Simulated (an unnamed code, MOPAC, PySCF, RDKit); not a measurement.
Pair of molecules: CH4O (SMILES CO) (first 6 atoms) with CH5N (SMILES CN); geometry from B3LYP-D3(BJ)/def2-TZVP, rigid monomers moved along the line of their centres of mass till H6···N8 is 2.64 Å.
(charge 0, multiplicity 1):
```
atom    x (Å)    y (Å)    z (Å)
----  -------  -------  -------
C      0.7367   0.2766   0.2620
O      0.5017  -0.9136   0.9811
H     -0.1938   0.7666  -0.0550
H      1.3031   0.0207  -0.6346
H      1.3266   1.0048   0.8358
H      0.0076  -0.6872   1.7961
C      0.3944   0.1056   5.0285
N     -0.8180  -0.1725   4.2502
H      0.9008   0.9712   4.6009
H      1.0728  -0.7430   4.9432
H      0.2131   0.3020   6.0910
H     -1.4594   0.6109   4.2826
H     -1.3110  -0.9759   4.6222
```

Monomers are frozen at their geometry in the pair; levels with a basis set take the counterpoise correction. RDKit's UFF carries no charges.

Rows in 6-31G* carry no dispersion term and start afresh at each structure (6-31G* with six Cartesian d functions). The state that PM3 reach isn't checked.

Codes used: unnamed code (Gaussian basis) for Hartree–Fock, density functionals and correlated methods; MOPAC for PM3 (differences of heats of formation); PySCF for 6-31G* rows, the dispersion terms; RDKit for the force fields.

Task: One of these levels gives -19.3 meV for the interaction energy. Name it.
A. UFF
B. PBE-D4/def2-TZVPPD
C. PM3
D. HF/6-31G*

Result: A, UFF. The others give -56.0 (PM3), -181.6 (HF/6-31G*), -216.9 (PBE-D4/def2-TZVPPD)

The unnamed code is a program for electronic structure.
